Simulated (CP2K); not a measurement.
# C3H9N (SMILES CCCN), step by step

Aim: energy and forces (HF/TZVP-MOLOPT-PBE0-GTH), then energy and forces (HF/TZVP-MOLOPT-PBE0-GTH), then energy and forces (HF/TZVP-MOLOPT-PBE0-GTH), then energy and gradient (HF/TZVP-MOLOPT-PBE0-GTH) of C3H9N. The setting varied is the cutoff. 

The calculation is run with CP2K 2026.2.

4 further runs of the same task are left out: 4 set aside as unsound or not needed.

### Step 1. The structure to begin with

The species is C3H9N (13 atoms), meant as a singlet with charge 0. SMILES: `CCCN`. The coordinates come from a PBE0-D4/def2-TZVP relaxation. This is one conformer, not always the lowest.

Bond lengths: C1–C2 1.519 Å, C2–C3 1.526 Å, C3–N4 1.453 Å, C1–H5 1.092 Å, C1–H6 1.094 Å, C1–H7 1.093 Å, C2–H8 1.097 Å, C2–H9 1.096 Å, C3–H10 1.096 Å, C3–H11 1.095 Å, N4–H12 1.013 Å, N4–H13 1.012 Å. Some angles: C1–C2–C3 113.6°, C2–C3–N4 116.6°, C1–C2–H8 109.8°, C1–C2–H9 109.6°, C3–C2–H8 108.9°, C3–C2–H9 108.5°, C2–C1–H5 111.5°, C2–C1–H6 111.0°, C2–C1–H7 111.6°, C2–C3–H10 109.2°.

### Step 2. Energy and forces at HF/TZVP-MOLOPT-PBE0-GTH (core potential, admm exchange PBEX, admm type ADMM2) (run 5)

molecule.xyz reads:

```xyz
13

C     -1.377900     0.221800     0.509700
C     -0.298300    -0.788700     0.163000
C      1.099100    -0.182300     0.067600
N      1.304000     0.822500    -0.961500
H     -2.359000    -0.251500     0.588100
H     -1.167200     0.709300     1.466500
H     -1.456900     1.003200    -0.251000
H     -0.539700    -1.277600    -0.788900
H     -0.282600    -1.582700     0.918600
H      1.361700     0.270300     1.030600
H      1.826800    -0.983100    -0.098000
H      1.066200     0.451400    -1.873800
H      0.709100     1.626300    -0.805800
```

gas.inp reads:

```
&force_eval
  method Quickstep
  &dft
    basis_set_file_name BASIS_MOLOPT_UZH
    basis_set_file_name BASIS_ADMM_UZH
    potential_file_name POTENTIAL_UZH
    &qs
      method GPW
      eps_default 1.0E-10
    &end qs
    ! real-space grids
    &mgrid
      cutoff 350
      rel_cutoff 50
      ngrids 4
    &end mgrid
    &poisson
      periodic NONE
      poisson_solver MULTIPOLE
    &end poisson
    &scf
      scf_guess ATOMIC
      eps_scf 1.0E-06
      max_scf 100
      added_mos 5
      &diagonalization
        algorithm STANDARD
      &end diagonalization
      &mixing
        method DIRECT_P_MIXING
        alpha 0.4
      &end mixing
    &end scf
    ! exchange and correlation
    &xc
      &xc_functional NONE
      &end xc_functional
      ! exact exchange
      &hf
        fraction 1
        &screening
          eps_schwarz 1.0E-09
        &end screening
        &memory
          max_memory 1750
        &end memory
      &end hf
    &end xc
    &auxiliary_density_matrix_method
      admm_type ADMM2
      exch_correction_func PBEX
    &end auxiliary_density_matrix_method
    ! extra output
    &print
      &moments
        periodic F
        reference COM
        max_moment 1
      &end moments
      &mo ON
        energies T
        occupation_numbers T
        ndigits 6
        &each
          qs_scf 0
        &end each
        add_last NUMERIC
      &end mo
      &hirshfeld OFF
      &end hirshfeld
    &end print
  &end dft
  &subsys
    &cell
      abc 11.2 10.2 10.3
      periodic NONE
    &end cell
    &topology
      coord_file_name molecule.xyz
      coord_file_format XYZ
      &center_coordinates
      &end center_coordinates
    &end topology
    &kind C
      basis_set ORB TZVP-MOLOPT-PBE0-GTH-q4
      basis_set AUX_FIT admm-dzp-q4
      potential GTH-PBE0-q4
    &end kind
    &kind N
      basis_set ORB TZVP-MOLOPT-PBE0-GTH-q5
      basis_set AUX_FIT admm-dzp-q5
      potential GTH-PBE0-q5
    &end kind
    &kind H
      basis_set ORB TZVP-MOLOPT-PBE0-GTH-q1
      basis_set AUX_FIT admm-dzp-q1
      potential GTH-PBE0-q1
    &end kind
  &end subsys
  &print
    &forces ON
    &end forces
  &end print
&end force_eval

&global
  project gas
  run_type ENERGY_FORCE
  print_level MEDIUM
&end global
```

Command:

```
OMP_NUM_THREADS=2 cp2k.psmp -i gas.inp > gas.out 2>&1
```

The log of the run:

```text
CP2K| version string:                                       CP2K version 2026.2
[...]
 GLOBAL| Method name                                                        CP2K
[...]
 GLOBAL| Run type                                                   ENERGY_FORCE
[...]
 DFT| Spin restricted Kohn-Sham (RKS) calculation                            RKS
 DFT| Multiplicity                                                             1
[...]
 DFT| Charge                                                                   0
[...]
 QS| Method:                                                                 GPW
[...]
 QS| Density cutoff [a.u.]:                                                175.0
[...]
 QS| Relative density cutoff [a.u.]:                                        25.0
[...]
                             - Atoms:                                         13
[...]
                             - Spherical basis functions:                    122
[...]
 Number of electrons:                                                         26
[...]
     1 P_Mix/Diag. 0.40E+00    2.8     1.22829705       -28.9622143727 -2.90E+01
[...]
    17 DIIS/Diag.  0.17E-06    2.3     0.00000044       -31.3731093066 -5.72E-13
  *** SCF run converged in    17 steps ***
[...]
  Overlap energy of the core charge distribution:               0.00000240158259
  Self energy of the core charge distribution:                -77.29801092187583
  Core Hamiltonian energy:                                     24.08442269583305
  Hartree energy:                                              31.87764631608734
  Exchange-correlation energy:                                 -0.36822313558403
  Hartree-Fock Exchange energy:                                -9.66894666260719
  Total energy:                                               -31.37310930656406
[...]
  Dipole moment [Debye]
    X= -0.1440281E+01 Y= -0.5101866E+00 Z=  0.9250340E-02  Total=      1.5280001
  Decoupling Energy:                                               0.0000232423
 ENERGY| Total FORCE_EVAL ( QS ) energy [hartree]            -31.373109306563997
[...]
```

Wall time 40 s (2 threads of Intel Xeon 6975P-C (Granite Rapids), shared host); peak memory 1.2 GiB.

### Step 3. Energy and forces at HF/TZVP-MOLOPT-PBE0-GTH (core potential, admm exchange PBEX, admm type ADMM2) (run 6)

molecule.xyz is that of step 2.

gas.inp reads:

```
&GLOBAL
  PROJECT_NAME gas
  RUN_TYPE ENERGY_FORCE
  PRINT_LEVEL MEDIUM
&END GLOBAL

&FORCE_EVAL
  METHOD Quickstep
  &DFT
    BASIS_SET_FILE_NAME BASIS_MOLOPT_UZH
    BASIS_SET_FILE_NAME BASIS_ADMM_UZH
    POTENTIAL_FILE_NAME POTENTIAL_UZH
    CHARGE 0
    MULTIPLICITY 1
    &QS
      METHOD GPW
      EPS_DEFAULT 1.0E-10
    &END QS
    &MGRID
      CUTOFF 450
      REL_CUTOFF 50
      NGRIDS 4
    &END MGRID
    &POISSON
      PERIODIC NONE
      POISSON_SOLVER MULTIPOLE
    &END POISSON
    &SCF
      SCF_GUESS ATOMIC
      EPS_SCF 1.0E-06
      MAX_SCF 100
      ADDED_MOS 5
      &DIAGONALIZATION
        ALGORITHM STANDARD
      &END DIAGONALIZATION
      &MIXING
        METHOD DIRECT_P_MIXING
        ALPHA 0.4
      &END MIXING
    &END SCF
    &XC
      &XC_FUNCTIONAL NONE
      &END XC_FUNCTIONAL
      &HF
        FRACTION 1
        &SCREENING
          EPS_SCHWARZ 1.0E-09
          SCREEN_ON_INITIAL_P F
        &END SCREENING
        &INTERACTION_POTENTIAL
          POTENTIAL_TYPE COULOMB
        &END INTERACTION_POTENTIAL
        &MEMORY
          MAX_MEMORY 1750
        &END MEMORY
      &END HF
    &END XC
    &AUXILIARY_DENSITY_MATRIX_METHOD
      ADMM_TYPE ADMM2
      EXCH_CORRECTION_FUNC PBEX
    &END AUXILIARY_DENSITY_MATRIX_METHOD
    &PRINT
      &MOMENTS
        PERIODIC F
        REFERENCE COM
        MAX_MOMENT 1
      &END MOMENTS
      &MO ON
        ENERGIES T
        OCCUPATION_NUMBERS T
        NDIGITS 6
        &EACH
          QS_SCF 0
        &END EACH
        ADD_LAST NUMERIC
      &END MO
      &HIRSHFELD OFF
      &END HIRSHFELD
    &END PRINT
  &END DFT
  &SUBSYS
    &CELL
      ABC [angstrom] 11.2 10.2 10.3
      PERIODIC NONE
    &END CELL
    &TOPOLOGY
      COORD_FILE_NAME molecule.xyz
      COORD_FILE_FORMAT XYZ
      &CENTER_COORDINATES
      &END CENTER_COORDINATES
    &END TOPOLOGY
    &KIND C
      BASIS_SET ORB TZVP-MOLOPT-PBE0-GTH-q4
      BASIS_SET AUX_FIT admm-dzp-q4
      POTENTIAL GTH-PBE0-q4
    &END KIND
    &KIND N
      BASIS_SET ORB TZVP-MOLOPT-PBE0-GTH-q5
      BASIS_SET AUX_FIT admm-dzp-q5
      POTENTIAL GTH-PBE0-q5
    &END KIND
    &KIND H
      BASIS_SET ORB TZVP-MOLOPT-PBE0-GTH-q1
      BASIS_SET AUX_FIT admm-dzp-q1
      POTENTIAL GTH-PBE0-q1
    &END KIND
  &END SUBSYS
  &PRINT
    &FORCES ON
    &END FORCES
  &END PRINT
&END FORCE_EVAL
```

Command:

```
OMP_NUM_THREADS=2 cp2k.psmp -i gas.inp -o gas.out
```

The log of the run:

```text
CP2K| version string:                                       CP2K version 2026.2
[...]
 GLOBAL| Method name                                                        CP2K
[...]
 GLOBAL| Run type                                                   ENERGY_FORCE
[...]
 DFT| Spin restricted Kohn-Sham (RKS) calculation                            RKS
 DFT| Multiplicity                                                             1
[...]
 DFT| Charge                                                                   0
[...]
 QS| Method:                                                                 GPW
[...]
 QS| Density cutoff [a.u.]:                                                225.0
[...]
 QS| Relative density cutoff [a.u.]:                                        25.0
[...]
                             - Atoms:                                         13
[...]
                             - Spherical basis functions:                    122
[...]
 Number of electrons:                                                         26
[...]
     1 P_Mix/Diag. 0.40E+00    4.2     1.22830546       -28.9621972457 -2.90E+01
[...]
    17 DIIS/Diag.  0.17E-06    2.7     0.00000044       -31.3730870024 -8.38E-13
  *** SCF run converged in    17 steps ***
[...]
  Overlap energy of the core charge distribution:               0.00000240158259
  Self energy of the core charge distribution:                -77.29801092187583
  Core Hamiltonian energy:                                     24.08439866876376
  Hartree energy:                                              31.87765905590918
  Exchange-correlation energy:                                 -0.36819976162393
  Hartree-Fock Exchange energy:                                -9.66893644517573
  Total energy:                                               -31.37308700241995
[...]
  Dipole moment [Debye]
    X= -0.1440368E+01 Y= -0.5101298E+00 Z=  0.9406004E-02  Total=      1.5280647
  Decoupling Energy:                                               0.0000232427
 ENERGY| Total FORCE_EVAL ( QS ) energy [hartree]            -31.373087002419730
[...]
```

Wall time 59 s (2 threads of Intel Xeon 6975P-C (Granite Rapids), shared host); peak memory 1.5 GiB.

### Step 4. Energy and gradient at HF/TZVP-MOLOPT-PBE0-GTH (core potential, admm exchange PBEX, admm type ADMM2) (run 7)

molecule.xyz is that of step 3.

job.inp reads:

```
&GLOBAL
  PROJECT job
  RUN_TYPE ENERGY_FORCE
  PRINT_LEVEL MEDIUM
&END GLOBAL

&FORCE_EVAL
  METHOD Quickstep
  &DFT
    BASIS_SET_FILE_NAME BASIS_MOLOPT_UZH
    BASIS_SET_FILE_NAME BASIS_ADMM_UZH
    POTENTIAL_FILE_NAME POTENTIAL_UZH
    &QS
      METHOD GPW
      EPS_DEFAULT 1.0E-10
    &END QS
    ! real-space grids
    &MGRID
      CUTOFF 600
      REL_CUTOFF 50
      NGRIDS 4
    &END MGRID
    &POISSON
      PERIODIC NONE
      POISSON_SOLVER MULTIPOLE
    &END POISSON
    &SCF
      SCF_GUESS ATOMIC
      EPS_SCF 1.0E-06
      MAX_SCF 100
      ADDED_MOS 5
      &DIAGONALIZATION
        ALGORITHM STANDARD
      &END DIAGONALIZATION
      &MIXING
        METHOD DIRECT_P_MIXING
        ALPHA 0.4
      &END MIXING
    &END SCF
    &XC
      &XC_FUNCTIONAL NONE
      &END XC_FUNCTIONAL
      ! exact exchange
      &HF
        FRACTION 1
        &SCREENING
          EPS_SCHWARZ 1.0E-09
        &END SCREENING
        &MEMORY
          MAX_MEMORY 1750
        &END MEMORY
      &END HF
    &END XC
    &AUXILIARY_DENSITY_MATRIX_METHOD
      ADMM_TYPE ADMM2
      EXCH_CORRECTION_FUNC PBEX
    &END AUXILIARY_DENSITY_MATRIX_METHOD
    ! extra output
    &PRINT
      &MOMENTS
        PERIODIC F
        REFERENCE COM
        MAX_MOMENT 1
      &END MOMENTS
      &MO ON
        ENERGIES T
        OCCUPATION_NUMBERS T
        NDIGITS 6
        &EACH
          QS_SCF 0
        &END EACH
        ADD_LAST NUMERIC
      &END MO
      &HIRSHFELD OFF
      &END HIRSHFELD
    &END PRINT
  &END DFT
  ! structure
  &SUBSYS
    &CELL
      ABC 11.2 10.2 10.3
      PERIODIC NONE
    &END CELL
    &TOPOLOGY
      COORD_FILE_NAME molecule.xyz
      COORD_FILE_FORMAT XYZ
      &CENTER_COORDINATES
      &END CENTER_COORDINATES
    &END TOPOLOGY
    &KIND C
      BASIS_SET ORB TZVP-MOLOPT-PBE0-GTH-q4
      BASIS_SET AUX_FIT admm-dzp-q4
      POTENTIAL GTH-PBE0-q4
    &END KIND
    &KIND N
      BASIS_SET ORB TZVP-MOLOPT-PBE0-GTH-q5
      BASIS_SET AUX_FIT admm-dzp-q5
      POTENTIAL GTH-PBE0-q5
    &END KIND
    &KIND H
      BASIS_SET ORB TZVP-MOLOPT-PBE0-GTH-q1
      BASIS_SET AUX_FIT admm-dzp-q1
      POTENTIAL GTH-PBE0-q1
    &END KIND
  &END SUBSYS
  &PRINT
    &FORCES ON
    &END FORCES
  &END PRINT
&END FORCE_EVAL
```

Command:

```
OMP_NUM_THREADS=2 cp2k.psmp -i job.inp -o job.out
```

The log of the run:

```text
CP2K| version string:                                       CP2K version 2026.2
[...]
 GLOBAL| Method name                                                        CP2K
[...]
 GLOBAL| Run type                                                   ENERGY_FORCE
[...]
 DFT| Spin restricted Kohn-Sham (RKS) calculation                            RKS
 DFT| Multiplicity                                                             1
[...]
 DFT| Charge                                                                   0
[...]
 QS| Method:                                                                 GPW
[...]
 QS| Density cutoff [a.u.]:                                                300.0
[...]
 QS| Relative density cutoff [a.u.]:                                        25.0
[...]
                             - Atoms:                                         13
[...]
                             - Spherical basis functions:                    122
[...]
 Number of electrons:                                                         26
[...]
     1 P_Mix/Diag. 0.40E+00    5.8     1.22830761       -28.9621977244 -2.90E+01
[...]
    17 DIIS/Diag.  0.17E-06    5.4     0.00000044       -31.3730814700 -1.13E-12
  *** SCF run converged in    17 steps ***
[...]
  Overlap energy of the core charge distribution:               0.00000240158259
  Self energy of the core charge distribution:                -77.29801092187583
  Core Hamiltonian energy:                                     24.08436269848492
  Hartree energy:                                              31.87769215067834
  Exchange-correlation energy:                                 -0.36819054330577
  Hartree-Fock Exchange energy:                                -9.66893725561323
  Total energy:                                               -31.37308147004898
[...]
  Dipole moment [Debye]
    X= -0.1440343E+01 Y= -0.5102314E+00 Z=  0.9348482E-02  Total=      1.5280746
  Decoupling Energy:                                               0.0000232404
 ENERGY| Total FORCE_EVAL ( QS ) energy [hartree]            -31.373081470048298
[...]
```

It took 95 s on 2 threads of Intel Xeon 6975P-C (Granite Rapids), shared host; peak memory 2.3 GiB.

### Step 5. Energy and gradient at HF/TZVP-MOLOPT-PBE0-GTH (core potential, admm exchange PBEX, admm type ADMM2) (run 8)

molecule.xyz is that of step 4.

run.inp reads:

```
&GLOBAL
   PROJECT_NAME run
   RUN_TYPE ENERGY_FORCE
   PRINT_LEVEL MEDIUM
&END

&FORCE_EVAL
   METHOD Quickstep
   &DFT
      BASIS_SET_FILE_NAME BASIS_MOLOPT_UZH
      BASIS_SET_FILE_NAME BASIS_ADMM_UZH
      POTENTIAL_FILE_NAME POTENTIAL_UZH
      CHARGE 0
      MULTIPLICITY 1
      &QS
         METHOD GPW
         EPS_DEFAULT 1.0E-10
      &END
      &MGRID
         CUTOFF 800
         REL_CUTOFF 50
         NGRIDS 4
      &END
      &POISSON
         PERIODIC NONE
         POISSON_SOLVER MULTIPOLE
      &END
      # self-consistent field
      &SCF
         SCF_GUESS ATOMIC
         EPS_SCF 1.0E-06
         MAX_SCF 100
         ADDED_MOS 5
         &DIAGONALIZATION
            ALGORITHM STANDARD
         &END
         &MIXING
            METHOD DIRECT_P_MIXING
            ALPHA 0.4
         &END
      &END
      # functional
      &XC
         &XC_FUNCTIONAL NONE
         &END
         # exact exchange
         &HF
            FRACTION 1
            &SCREENING
               EPS_SCHWARZ 1.0E-09
               SCREEN_ON_INITIAL_P F
            &END
            &INTERACTION_POTENTIAL
               POTENTIAL_TYPE COULOMB
            &END
            &MEMORY
               MAX_MEMORY 1750
            &END
         &END
      &END
      &AUXILIARY_DENSITY_MATRIX_METHOD
         ADMM_TYPE ADMM2
         EXCH_CORRECTION_FUNC PBEX
      &END
      &PRINT
         &MOMENTS
            PERIODIC F
            REFERENCE COM
            MAX_MOMENT 1
         &END
         &MO ON
            ENERGIES T
            OCCUPATION_NUMBERS T
            NDIGITS 6
            &EACH
               QS_SCF 0
            &END
            ADD_LAST NUMERIC
         &END
         &HIRSHFELD OFF
         &END
      &END
   &END
   # structure
   &SUBSYS
      # vacuum box
      &CELL
         ABC [angstrom] 11.2 10.2 10.3
         PERIODIC NONE
      &END
      &TOPOLOGY
         COORD_FILE_NAME molecule.xyz
         COORD_FILE_FORMAT XYZ
         &CENTER_COORDINATES
         &END
      &END
      &KIND C
         BASIS_SET ORB TZVP-MOLOPT-PBE0-GTH-q4
         BASIS_SET AUX_FIT admm-dzp-q4
         POTENTIAL GTH-PBE0-q4
      &END
      &KIND N
         BASIS_SET ORB TZVP-MOLOPT-PBE0-GTH-q5
         BASIS_SET AUX_FIT admm-dzp-q5
         POTENTIAL GTH-PBE0-q5
      &END
      &KIND H
         BASIS_SET ORB TZVP-MOLOPT-PBE0-GTH-q1
         BASIS_SET AUX_FIT admm-dzp-q1
         POTENTIAL GTH-PBE0-q1
      &END
   &END
   &PRINT
      &FORCES ON
      &END
   &END
&END
```

Command:

```
OMP_NUM_THREADS=2 cp2k.psmp -i run.inp > run.out 2>&1
```

The log of the run:

```text
CP2K| version string:                                       CP2K version 2026.2
[...]
 GLOBAL| Method name                                                        CP2K
[...]
 GLOBAL| Run type                                                   ENERGY_FORCE
[...]
 DFT| Spin restricted Kohn-Sham (RKS) calculation                            RKS
 DFT| Multiplicity                                                             1
[...]
 DFT| Charge                                                                   0
[...]
 QS| Method:                                                                 GPW
[...]
 QS| Density cutoff [a.u.]:                                                400.0
[...]
 QS| Relative density cutoff [a.u.]:                                        25.0
[...]
                             - Atoms:                                         13
[...]
                             - Spherical basis functions:                    122
[...]
 Number of electrons:                                                         26
[...]
     1 P_Mix/Diag. 0.40E+00    7.7     1.22830810       -28.9621960764 -2.90E+01
[...]
    17 DIIS/Diag.  0.17E-06    7.2     0.00000044       -31.3730808346 -1.01E-12
  *** SCF run converged in    17 steps ***
[...]
  Overlap energy of the core charge distribution:               0.00000240158259
  Self energy of the core charge distribution:                -77.29801092187583
  Core Hamiltonian energy:                                     24.08436483307487
  Hartree energy:                                              31.87769042576612
  Exchange-correlation energy:                                 -0.36818995897500
  Hartree-Fock Exchange energy:                                -9.66893761418024
  Total energy:                                               -31.37308083460749
[...]
  Dipole moment [Debye]
    X= -0.1440346E+01 Y= -0.5102282E+00 Z=  0.9350428E-02  Total=      1.5280764
  Decoupling Energy:                                               0.0000232407
 ENERGY| Total FORCE_EVAL ( QS ) energy [hartree]            -31.373080834607876
[...]
```

Run time: 2.1 min. Hardware: 2 threads of Intel Xeon 6975P-C (Granite Rapids), shared host; peak memory 3 GiB.

### Step 6. All runs side by side

```tsv
run	cutoff	energy (Eh)	dipole moment (D)	HOMO energy (eV)	LUMO energy (eV)	wall time
5	350	-31.373109	1.53	-9.80	5.34	40 s
6	450	-31.373087	1.53	-9.80	5.34	59 s
7	600	-31.373081	1.53	-9.80	5.34	95 s
8	800	-31.373081	1.53	-9.80	5.34	2.1 min
```

Convergence of the total energy of singlet C3H9N with the cutoff, against the last point:

```tsv
cutoff	from the last (mEh)	wall time
350 Ry	-0.028	40 s
450 Ry	-0.006	59 s
600 Ry	-0.001	95 s
800 Ry	+0.000	2.1 min
```

Convergence of the largest force on an atom of singlet C3H9N with the cutoff, against the last point:

```tsv
cutoff	from the last (eV/Å)	wall time
350 Ry	+0.01898	40 s
450 Ry	-0.01996	59 s
600 Ry	+0.00126	95 s
800 Ry	+0.00000	2.1 min
```

### Step 7. Summary of results

| quantity | value |
| --- | --- |
| run 8, HF/TZVP-MOLOPT-PBE0-GTH: total energy | -31.37308 Eh |
| run 8, HF/TZVP-MOLOPT-PBE0-GTH: dipole moment | 1.53 D |
| run 8, HF/TZVP-MOLOPT-PBE0-GTH: HOMO energy | -9.80 eV |
| run 8, HF/TZVP-MOLOPT-PBE0-GTH: LUMO energy | 5.34 eV |
| run 8, HF/TZVP-MOLOPT-PBE0-GTH: HOMO–LUMO gap | 15.14 eV |
| run 8, HF/TZVP-MOLOPT-PBE0-GTH: largest force on an atom | 1.268 eV/Å |

What this shows: For the total energy of singlet C3H9N to stay within 0.01 mEh of the last point, 450 Ry is the first point of the series from which all later ones do (59 s against 2.1 min). For the largest force on an atom of singlet C3H9N to stay within 0.01 eV/Å of the last point, 600 Ry is the first point of the series from which all later ones do (95 s against 2.1 min). Over the runs the total energy spans 0.001 eV. All runs together took 5.3 min, the longest 2.1 min.
